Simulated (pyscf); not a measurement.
## Routes from O=SiH–OH (SMILES O=[SiH]O) + HF (SMILES F)

Steps break at most two bonds and form at most two, except row 4, which breaks three (Si–O, Si–H, F–H) and forms two (H–O, F–H). Each was searched with GFN2-xTB (tblite) first. PySCF, gas phase, ωB97X-D3(BJ)/def2-SVP geometries. MP2 and CC: frozen core, UHF for open shells. ΔMP2 is the change of the MP2 total energy from the triple- to the quadruple-zeta basis. Energies: CCSD(T)/def2-TZVPP + ΔMP2(QZVPP), eV, from the separated reactants, singlet surface; ΔG‡ with ideal gas, 1 atm, RRHO with modes under 100 cm⁻¹ raised to 100, one conformer, R ln 2 for chiral ones without a mode under 150 cm⁻¹.

```csv
products,type,ΔE‡,ΔE,ΔG‡ 298 K,ΔG‡ 900 K,ν‡ (cm⁻¹)
O=SiH–OH + HF,"concerted two-bond exchange (H–O, F–H broken, H–O, F–H formed)",-0.12,0.00,–,–,1164i
O=SiH–F + H₂O,four-centre exchange,0.01,-0.15,0.44,1.36,613i
O=SiH–OH + HF,"four-centre exchange (H–O, F–H broken, H–O, F–H formed)",1.86,0.00,2.13,2.95,2197i
O=Si: [singlet] + H₂O + HF,multi-bond step,1.96,+1.33,2.28,3.12,1554i
```

A dash marks a saddle under its separated products, whose escape then sets the rate. Row 1: On the reactant side the descent ends in a bound adduct, 0.70 eV under the separated species and 0.43 eV under the saddle at ωB97X-D3(BJ)/def2-TZVP. On the product side the descent ends in a bound adduct, 0.70 eV under the separated species and 0.43 eV under the saddle at ωB97X-D3(BJ)/def2-TZVP. Row 2: On the reactant side the descent ends in an adduct with a F–Si contact, 0.25 eV under the separated species and 0.16 eV under the saddle at ωB97X-D3(BJ)/def2-TZVP. On the product side the descent ends in an adduct with a O–Si contact, 1.13 eV under the separated species and 1.17 eV under the saddle at ωB97X-D3(BJ)/def2-TZVP. Row 3: On the product side the descent ends in a complex, 0.24 eV under the separated species and 1.96 eV under the saddle at ωB97X-D3(BJ)/def2-TZVP. Row 4: On the reactant side the descent ends in a complex (not fully relaxed), 0.26 eV under the separated species and 2.08 eV under the saddle at ωB97X-D3(BJ)/def2-TZVP. On the product side the descent ends in a bound adduct, 0.57 eV under the separated species and 0.78 eV under the saddle at ωB97X-D3(BJ)/def2-TZVP. 

Candidates for which no direct saddle was found, with how the search ended (this doesn't prove that none exists):
- HO–SiH(OH)–F: saddle search did not converge

Plain bond fissions and candidates not yet searched are not listed, and one of them may be faster. Each barrier is that of the saddle found; lower ones may exist. The CCSD(T) − MP2 part came from the unnamed code, without density fitting, on the same reference.
